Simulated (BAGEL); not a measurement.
# SiH3 (silyl radical): UHF/cc-pVTZ (density fitting with qzvpp-jkfit)

What is the energy change on altering one bond length of SiH3 (silyl radical) at UHF/cc-pVTZ (density fitting with qzvpp-jkfit)? 

Program for the calculation: BAGEL 1.2.2.

### 1 The molecule

SiH3: 4 atoms, total charge 0, spin state doublet. As SMILES, `[SiH3]`. The coordinates come from a GFN2-xTB relaxation.

Bond lengths: Si1–H2 1.449 Å, Si1–H3 1.449 Å, Si1–H4 1.448 Å. Angles: H2–Si1–H3 115.4°, H2–Si1–H4 115.4°, H3–Si1–H4 115.3°.

### 2 The energy at UHF/cc-pVTZ (density fitting with qzvpp-jkfit)

calc.json reads:

```json
{ "bagel": [

{
  "title": "molecule",
  "basis": "cc-pvtz.json",
  "df_basis": "qzvpp-jkfit",
  "angstrom": true,
  "geometry": [
    { "atom": "Si", "xyz": [    0.206560,   -0.018900,   -0.115090 ] },
    { "atom": "H", "xyz": [    0.587110,    0.661780,    1.105640 ] },
    { "atom": "H", "xyz": [   -0.194960,   -1.401590,    0.043390 ] },
    { "atom": "H", "xyz": [   -0.598710,    0.758710,   -1.033940 ] }
  ]
},
{
  "title": "uhf",
  "nopen": 1
},
{
  "title": "print",
  "file": "orbitals.molden",
  "orbitals": true
}

]}
```

The basis set cc-pVTZ is read from a file made from the Basis Set Exchange's data (not shown).

Command:

```
$ BAGEL_NUM_THREADS=1 BAGEL calc.json > calc.out
```

Standard output:

```text
* using 1 threads per process

  ===============================================================
  ===============================================================

  *** Geometry ***

  { "atom" : "Si", "xyz" : [      0.390342,     -0.035716,     -0.217489 ] },
  { "atom" : "H", "xyz" : [      1.109477,      1.250583,      2.089357 ] },
  { "atom" : "H", "xyz" : [     -0.368421,     -2.648621,      0.081995 ] },
  { "atom" : "H", "xyz" : [     -1.131398,      1.433754,     -1.953863 ] },

  Number of auxiliary basis functions:      182

  Since a DF basis is specified, we compute 2- and 3-index integrals:
    o Being stored without compression. Storage requirement is 0.008 GB

  Number of basis functions:       76
  Number of electrons      :       17

    * METHOD: MOLECULE                             0.02

  *** Open-shell HF ***

  === Nuclear Repulsion ===
    15.9928686370

      * DIIS with orbital gradients will be used.

  === UHF iteration (cc-pvtz.json) ===
      0       -290.59992237          0.01900796           0.01
      1       -290.63158927          0.00622620           0.01
      2       -290.63582497          0.00238003           0.01
      3       -290.63692127          0.00055920           0.01
      4       -290.63704217          0.00009596           0.01
      5       -290.63704677          0.00003594           0.01
      6       -290.63704772          0.00000663           0.01
      7       -290.63704781          0.00000255           0.01
      8       -290.63704784          0.00000069           0.01
      9       -290.63704784          0.00000030           0.01
     10       -290.63704784          0.00000019           0.01
     11       -290.63704784          0.00000003           0.01
     12       -290.63704784          0.00000001           0.01
    * SCF iteration converged.

    * S^2 (UHF) is 0.7572

    * Permanent dipole moment:
           (    0.093696,    -0.008609,    -0.052717) a.u.

    * METHOD: UHF                                  0.11

    * METHOD: PRINT                                0.01

  ===============================================================
```

Wall time 0.3 s (1 thread of AMD EPYC 9R45 (Zen 5), shared host).

### 3 The distorted shape

calc.json reads:

```json
{ "bagel" : [

{
  "title" : "molecule",
  "basis" : "cc-pvtz.json",
  "df_basis" : "qzvpp-jkfit",
  "angstrom" : true,
  "geometry" : [
    { "atom" : "Si", "xyz" : [    0.327028,    0.395949,   -0.162639 ] },
    { "atom" : "H", "xyz" : [    0.707578,    1.076629,    1.058091 ] },
    { "atom" : "H", "xyz" : [   -0.194960,   -1.401590,    0.043390 ] },
    { "atom" : "H", "xyz" : [   -0.478242,    1.173559,   -1.081489 ] }
  ]
},
{ "title" : "uhf", "nopen" : 1 },
{ "title" : "print", "file" : "orbitals.molden", "orbitals" : true }

]}
```

The basis set cc-pVTZ is read from a file made from the Basis Set Exchange's data (not shown).

Command:

```
$ BAGEL_NUM_THREADS=1 BAGEL calc.json > calc.out
```

Standard output:

```text
* using 1 threads per process

  ===============================================================
  ===============================================================

  *** Geometry ***

  { "atom" : "Si", "xyz" : [      0.617993,      0.748235,     -0.307343 ] },
  { "atom" : "H", "xyz" : [      1.337129,      2.034534,      1.999502 ] },
  { "atom" : "H", "xyz" : [     -0.368421,     -2.648621,      0.081995 ] },
  { "atom" : "H", "xyz" : [     -0.903746,      2.217705,     -2.043718 ] },

  Number of auxiliary basis functions:      182

  Since a DF basis is specified, we compute 2- and 3-index integrals:
    o Being stored without compression. Storage requirement is 0.008 GB

  Number of basis functions:       76
  Number of electrons      :       17

    * METHOD: MOLECULE                             0.02

  *** Open-shell HF ***

  === Nuclear Repulsion ===
    14.7548254796

      * DIIS with orbital gradients will be used.

  === UHF iteration (cc-pvtz.json) ===
      0       -290.56604827          0.01701635           0.01
      1       -290.59661848          0.00574249           0.01
      2       -290.60083485          0.00221527           0.01
      3       -290.60189028          0.00046676           0.01
      4       -290.60199100          0.00008054           0.01
      5       -290.60199940          0.00003384           0.01
      6       -290.60200307          0.00001740           0.01
      7       -290.60200486          0.00001164           0.01
      8       -290.60200640          0.00000697           0.01
      9       -290.60200713          0.00000409           0.01
     10       -290.60200742          0.00000198           0.01
     11       -290.60200748          0.00000084           0.01
     12       -290.60200748          0.00000038           0.01
     13       -290.60200748          0.00000014           0.01
     14       -290.60200748          0.00000009           0.01
     15       -290.60200748          0.00000007           0.01
     16       -290.60200748          0.00000004           0.01
     17       -290.60200748          0.00000003           0.01
     18       -290.60200748          0.00000002           0.01
     19       -290.60200748          0.00000001           0.01
     20       -290.60200748          0.00000000           0.01
    * SCF iteration converged.

    * S^2 (UHF) is 0.7573

    * Permanent dipole moment:
           (    0.020197,    -0.293291,    -0.024979) a.u.

    * METHOD: UHF                                  0.16

    * METHOD: PRINT                                0.01

  ===============================================================
```

Run time: 0.34 s. Hardware: 1 thread of AMD EPYC 9R45 (Zen 5), shared host.

### 4 Summary of results

At UHF/cc-pVTZ (density fitting with qzvpp-jkfit):

| quantity | value |
| --- | --- |
| first shape: total energy | -290.63705 Eh |
| first shape: dipole moment | 0.27 D |
| first shape: ⟨S²⟩ | 0.757 |
| distorted shape: total energy | -290.60201 Eh |
| distorted shape: dipole moment | 0.75 D |
| distorted shape: ⟨S²⟩ | 0.757 |
| energy change with the Si1–H3 bond stretched from 1.449 to 1.883 Å | 0.953 eV |

What this shows: With the Si1–H3 bond stretched from 1.449 to 1.883 Å the energy rises by 0.95 eV (22.0 kcal/mol). The first shape isn't relaxed at this level, so the change isn't measured from a minimum.
